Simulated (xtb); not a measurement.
xtb input (GFN2-xTB):

```bash
xtb mol.xyz --gfn 2 --sp --chrg 1 --uhf 0
```
mol.xyz:
```
2

Be    -0.00000000    -0.00000000    -0.26948411
H      0.00000000     0.00000000     1.07793645
```

End of the output:

```
         :::::::::::::::::::::::::::::::::::::::::::::::::::::
         ::                     SUMMARY                     ::
         :::::::::::::::::::::::::::::::::::::::::::::::::::::
         :: total energy              -0.631787575983 Eh    ::
         :: gradient norm              0.011100176489 Eh/a0 ::
         :: HOMO-LUMO gap              3.845630958903 eV    ::
         ::.................................................::
         :: SCC energy                -0.637011838277 Eh    ::
         :: -> isotropic ES            0.130787045879 Eh    ::
         :: -> anisotropic ES         -0.009541302932 Eh    ::
         :: -> anisotropic XC         -0.036552860253 Eh    ::
         :: -> dispersion             -0.000061001912 Eh    ::
         :: repulsion energy           0.005224262294 Eh    ::
         :: add. restraining           0.000000000000 Eh    ::
         :: total charge               1.000000000000 e     ::
         :::::::::::::::::::::::::::::::::::::::::::::::::::::

           -------------------------------------------------
          |                Property Printout                |
           -------------------------------------------------

    * Orbital Energies and Occupations

         #    Occupation            Energy/Eh            Energy/eV
      -------------------------------------------------------------
         1        2.0000           -0.8488939             -23.0996 (HOMO)
         2                         -0.7075695             -19.2539 (LUMO)
         3                         -0.7075695             -19.2539
         4                         -0.7060862             -19.2136
         5                         -0.0162641              -0.4426
      -------------------------------------------------------------
                  HL-Gap            0.1413243 Eh            3.8456 eV
             Fermi-level           -0.7782317 Eh          -21.1768 eV

     #   Z          covCN         q      C6AA      α(0)
     1   4 Be       0.875     0.717    53.587    21.951
     2   1 H        0.875     0.283     0.766     1.370

 Mol. C6AA /au·bohr⁶  :         64.682192
 Mol. C8AA /au·bohr⁸  :       2636.563177
 Mol. α(0) /au        :         23.321336

Wiberg/Mayer (AO) data.
largest (>0.10) Wiberg bond orders for each atom

 ---------------------------------------------------------------------------
     #   Z sym  total        # sym  WBO       # sym  WBO       # sym  WBO
 ---------------------------------------------------------------------------
     1   4 Be   0.920 --     2 H    0.920
     2   1 H    0.920 --     1 Be   0.920
 ---------------------------------------------------------------------------

Topologies differ in total number of bonds
Writing topology from bond orders to xtbtopo.mol

molecular dipole:
                 x           y           z       tot (Debye)
 q only:        0.000       0.000       0.211
Note: The following floating-point exceptions are signalling: IEEE_DENORMAL
normal termination of xtb
   full:       -0.000       0.000      -1.757       4.466
molecular quadrupole (traceless):
                xx          xy          yy          xz          yz          zz
 q only:       -0.679       0.000      -0.679       0.000       0.000       1.359
  q+dip:       -2.075       0.000      -2.075       0.000      -0.000       4.150
   full:       -0.372      -0.000      -0.372      -0.000       0.000       0.745

           -------------------------------------------------
          | TOTAL ENERGY               -0.631787575983 Eh   |
          | GRADIENT NORM               0.011100176489 Eh/α |
          | HOMO-LUMO GAP               3.845630958903 eV   |
           -------------------------------------------------

------------------------------------------------------------------------
------------------------------------------------------------------------
 total:
 SCF:
```
